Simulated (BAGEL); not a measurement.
**C2H5B− (SMILES [BH2-]C=C) at UHF/STO-3G (density fitting with qzvpp-jkfit)**

What is the energy change on altering one bond length of C2H5B− at UHF/STO-3G (density fitting with qzvpp-jkfit)? 

The results are computed with BAGEL 1.2.2.

4 further runs of the same task are left out: 3 that didn't finish, 1 set aside as unsound or not needed.

**1. The system as given**

C2H5B− has 8 atoms, charge -1, and is taken as a doublet. SMILES: `[BH2-]C=C`. Geometry: relaxed at GFN2-xTB.

Bond lengths: B1–C2 1.488 Å, C2–C3 1.392 Å, B1–H4 1.207 Å, B1–H5 1.213 Å, C2–H6 1.102 Å, C3–H7 1.088 Å, C3–H8 1.083 Å. Angles: B1–C2–C3 128.9°, B1–C2–H6 118.3°, C3–C2–H6 112.7°, C2–B1–H4 123.0°, C2–B1–H5 121.0°, C2–C3–H7 123.1°, C2–C3–H8 121.5°, H4–B1–H5 116.0°, H7–C3–H8 115.4°.

**2. The energy at UHF/STO-3G (density fitting with qzvpp-jkfit)**

hf.json

```json
{ "bagel" : [

{
  "title" : "molecule",
  "basis" : "sto-3g",
  "df_basis" : "qzvpp-jkfit",
  "angstrom" : "true",
  "geometry" : [
    { "atom" : "B", "xyz" : [   -0.810130,    0.809440,   -0.644060 ] },
    { "atom" : "C", "xyz" : [    0.290240,    0.287490,    0.210610 ] },
    { "atom" : "C", "xyz" : [    0.619240,   -1.032740,    0.503540 ] },
    { "atom" : "H", "xyz" : [   -1.593090,    0.092380,   -1.217680 ] },
    { "atom" : "H", "xyz" : [   -0.968170,    2.001440,   -0.801120 ] },
    { "atom" : "H", "xyz" : [    0.963120,    1.012180,    0.697910 ] },
    { "atom" : "H", "xyz" : [    1.449170,   -1.309590,    1.150630 ] },
    { "atom" : "H", "xyz" : [    0.049630,   -1.860600,    0.100170 ] }
  ]
},
{ "title" : "uhf", "charge" : -1, "nopen" : 1 },
{ "title" : "print", "file" : "orbitals.molden", "orbitals" : "true" }

]}
```

The run is started by

```console
$ BAGEL_NUM_THREADS=1 BAGEL hf.json > hf.out
```

Standard output:

```text
* using 1 threads per process

  ===============================================================
  ===============================================================

  *** Geometry ***

  { "atom" : "B", "xyz" : [     -1.530924,      1.529620,     -1.217097 ] },
  { "atom" : "C", "xyz" : [      0.548474,      0.543277,      0.397995 ] },
  { "atom" : "C", "xyz" : [      1.170194,     -1.951596,      0.951553 ] },
  { "atom" : "H", "xyz" : [     -3.010504,      0.174573,     -2.301082 ] },
  { "atom" : "H", "xyz" : [     -1.829576,      3.782173,     -1.513897 ] },
  { "atom" : "H", "xyz" : [      1.820033,      1.912743,      1.318859 ] },
  { "atom" : "H", "xyz" : [      2.738534,     -2.474766,      2.174376 ] },
  { "atom" : "H", "xyz" : [      0.093787,     -3.516024,      0.189294 ] },

  Number of auxiliary basis functions:      315

  Since a DF basis is specified, we compute 2- and 3-index integrals:
    o Being stored without compression. Storage requirement is 0.001 GB

  Number of basis functions:       20
  Number of electrons      :       22

    * METHOD: MOLECULE                             0.03

  *** Open-shell HF ***

  === Nuclear Repulsion ===
    57.3119937194

      * DIIS with orbital gradients will be used.

  === UHF iteration (sto-3g) ===
      0       -101.82191951          0.02748940           0.00
      1       -101.86393176          0.00597727           0.00
      2       -101.86997527          0.00247397           0.00
      3       -101.87277201          0.00171189           0.00
      4       -101.87450859          0.00146679           0.00
      5       -101.87719746          0.00043591           0.00
      6       -101.87724646          0.00018934           0.00
      7       -101.87727144          0.00010426           0.00
      8       -101.87727532          0.00004240           0.00
      9       -101.87727731          0.00001708           0.00
     10       -101.87727815          0.00000460           0.00
     11       -101.87727816          0.00000069           0.00
     12       -101.87727816          0.00000029           0.00
     13       -101.87727816          0.00000005           0.00
     14       -101.87727816          0.00000002           0.00
     15       -101.87727816          0.00000001           0.00
     16       -101.87727816          0.00000001           0.00
    * SCF iteration converged.

    * S^2 (UHF) is 0.9388

    * Permanent dipole moment:
           (   -0.920976,     0.854574,    -0.730267) a.u.

    * METHOD: UHF                                  0.06

    * METHOD: PRINT                                0.00

  ===============================================================
```

Wall time 0.26 s (1 thread of AMD EPYC 9R45 (Zen 5), shared host).

**3. The distorted shape**

input.json

```json
{ "bagel": [

{
  "title": "molecule",
  "basis": "sto-3g",
  "df_basis": "qzvpp-jkfit",
  "angstrom": "true",
  "geometry": [
    { "atom": "B", "xyz": [      -0.934606,       0.850963,      -0.741113 ] },
    { "atom": "C", "xyz": [       0.165764,       0.329013,       0.113557 ] },
    { "atom": "C", "xyz": [       0.494764,      -0.991217,       0.406487 ] },
    { "atom": "H", "xyz": [      -1.717566,       0.133903,      -1.314733 ] },
    { "atom": "H", "xyz": [      -1.092646,       2.042963,      -0.898173 ] },
    { "atom": "H", "xyz": [       0.838644,       1.053703,       0.600857 ] },
    { "atom": "H", "xyz": [       1.449170,      -1.309590,       1.150630 ] },
    { "atom": "H", "xyz": [      -0.074846,      -1.819077,       0.003117 ] }
  ]
},

{ "title": "uhf", "charge": -1, "nopen": 1 },

{ "title": "print", "file": "orbitals.molden", "orbitals": "true" }

]}
```

The run is started by

```console
$ BAGEL_NUM_THREADS=1 BAGEL input.json > input.out
```

Standard output:

```text
* using 1 threads per process

  ===============================================================
  ===============================================================

  *** Geometry ***

  { "atom" : "B", "xyz" : [     -1.766149,      1.608087,     -1.400501 ] },
  { "atom" : "C", "xyz" : [      0.313249,      0.621744,      0.214592 ] },
  { "atom" : "C", "xyz" : [      0.934968,     -1.873129,      0.768149 ] },
  { "atom" : "H", "xyz" : [     -3.245729,      0.253040,     -2.484485 ] },
  { "atom" : "H", "xyz" : [     -2.064802,      3.860641,     -1.697301 ] },
  { "atom" : "H", "xyz" : [      1.584807,      1.991210,      1.135455 ] },
  { "atom" : "H", "xyz" : [      2.738534,     -2.474766,      2.174376 ] },
  { "atom" : "H", "xyz" : [     -0.141438,     -3.437557,      0.005890 ] },

  Number of auxiliary basis functions:      315

  Since a DF basis is specified, we compute 2- and 3-index integrals:
    o Being stored without compression. Storage requirement is 0.001 GB

  Number of basis functions:       20
  Number of electrons      :       22

    * METHOD: MOLECULE                             0.04

  *** Open-shell HF ***

  === Nuclear Repulsion ===
    56.7775695134

      * DIIS with orbital gradients will be used.

  === UHF iteration (sto-3g) ===
      0       -101.80200517          0.02790150           0.00
      1       -101.84525347          0.00623182           0.00
      2       -101.85159573          0.00248826           0.00
      3       -101.85448031          0.00167074           0.00
      4       -101.85621929          0.00144258           0.00
      5       -101.85901262          0.00043174           0.00
      6       -101.85902912          0.00019559           0.00
      7       -101.85905123          0.00010379           0.00
      8       -101.85905400          0.00004306           0.00
      9       -101.85905613          0.00001714           0.00
     10       -101.85905702          0.00000429           0.00
     11       -101.85905703          0.00000073           0.00
     12       -101.85905703          0.00000030           0.00
     13       -101.85905703          0.00000009           0.00
     14       -101.85905703          0.00000005           0.00
     15       -101.85905703          0.00000003           0.00
     16       -101.85905703          0.00000002           0.00
     17       -101.85905703          0.00000001           0.00
    * SCF iteration converged.

    * S^2 (UHF) is 0.9466

    * Permanent dipole moment:
           (   -0.875493,     0.836573,    -0.694770) a.u.

    * METHOD: UHF                                  0.07

    * METHOD: PRINT                                0.00

  ===============================================================
```

It took 0.26 s on 1 thread of AMD EPYC 9R45 (Zen 5), shared host.

**4. Results**

At UHF/STO-3G (density fitting with qzvpp-jkfit):

| quantity | value |
| --- | --- |
| first shape: total energy | -101.87728 Eh |
| first shape: ⟨S²⟩ | 0.939 |
| distorted shape: total energy | -101.85906 Eh |
| distorted shape: ⟨S²⟩ | 0.947 |
| energy change with the C3–H7 bond stretched from 1.088 to 1.251 Å | 0.496 eV |

**Reading.** With the C3–H7 bond stretched from 1.088 to 1.251 Å the energy rises by 0.50 eV (11.4 kcal/mol). The first shape isn't relaxed at this level, so the change isn't measured from a minimum. The minimal basis adds a large error of its own. ⟨S²⟩ (first shape) is 0.94 where a pure doublet has 0.75: the reference is spin-contaminated. ⟨S²⟩ (distorted shape) is 0.95 where a pure doublet has 0.75: the reference is spin-contaminated.
